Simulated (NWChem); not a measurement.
Species: acetone (C₃H₆O); SMILES CC(C)=O

Computed with NWChem. Medium grid unless said otherwise, to which SCAN and Minnesota functionals are sensitive. Structure relaxed at the PBE0/def2-SVP level. Level r2SCAN/def2-SVP: energy and gradient; each run changes one setting, and changes count from the defaults (medium grid, exact Coulomb integrals, symmetry on).

```csv
setting,size of the energy change (μHa),largest change of a gradient component (μHa/bohr)
defaults,< 10,< 30
tight SCF thresholds and tolerances,< 10,< 30
Becke weights,< 10,70
"Coulomb fitting, Weigend set",200,100
"Coulomb fitting, Ahlrichs set",500,60
symmetry off,< 10,other frame
```
